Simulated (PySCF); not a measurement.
C$_{3}$H$_{6}$Cl (SMILES [CH2-]CCCl), charge -1, singlet, at the geometry of the source list. Base run: CCSD(T)/6-31G in PySCF.

Here is a job for PySCF.
```python
from pyscf import gto, scf, cc

mol = gto.Mole()
mol.atom = '''
    C     0.049790   -0.684144    0.000000
    C     1.522748   -0.286968    0.000000
    C    -0.842839    0.541121    0.000000
    H    -0.179108   -1.293917    0.879201
    H    -0.179108   -1.293917   -0.879201
    Cl   -2.575649    0.097943    0.000000
    H     1.772043    0.305904   -0.884730
    H     1.772043    0.305904    0.884730
    H    -0.669958    1.154036    0.886460
    H    -0.669958    1.154036   -0.886460
'''
mol.basis = '6-31g'
mol.charge = -1
mol.spin = 0
mol.verbose = 4
mol.build()

mf = scf.RHF(mol)
mf.kernel()

mycc = cc.CCSD(mf)
mycc.kernel()
et = mycc.ccsd_t()
print('E(CCSD(T)) = %.10f' % (mycc.e_tot + et))
mf.analyze()
```

The base run was repeated with changes; each row names its change, and settings that it needs were set with it.

| change | ΔE vs base (mEh) | MP2 correlation (Eh) | CC correlation without the perturbative part (Eh) | basis functions |
|---|---|---|---|---|
| base | 0.000 | -0.32504 | -0.36596 | 52 |
| cart = on | 0.000 | -0.32504 | -0.36596 | 52 |
| frozen = 8 | 6.196 | -0.31837 | -0.35993 | 52 |
| cc.conv_tol = 1e-5 | 0.000 | -0.32504 | -0.36596 | 52 |
| frozen = 7 | 5.905 | -0.31870 | -0.36021 | 52 |
| method = mp2 | 50.693 | -0.32504 | - | 52 |
| method = ccsd | 9.774 | -0.32504 | -0.36596 | 52 |
| cc.conv_tol = 1e-9 | 0.000 | -0.32504 | -0.36596 | 52 |
| frozen = 9 | 32.085 | -0.29633 | -0.33446 | 52 |
| density fitting = JK and correlation | 0.140 | -0.32488 | -0.36592 | 52 |
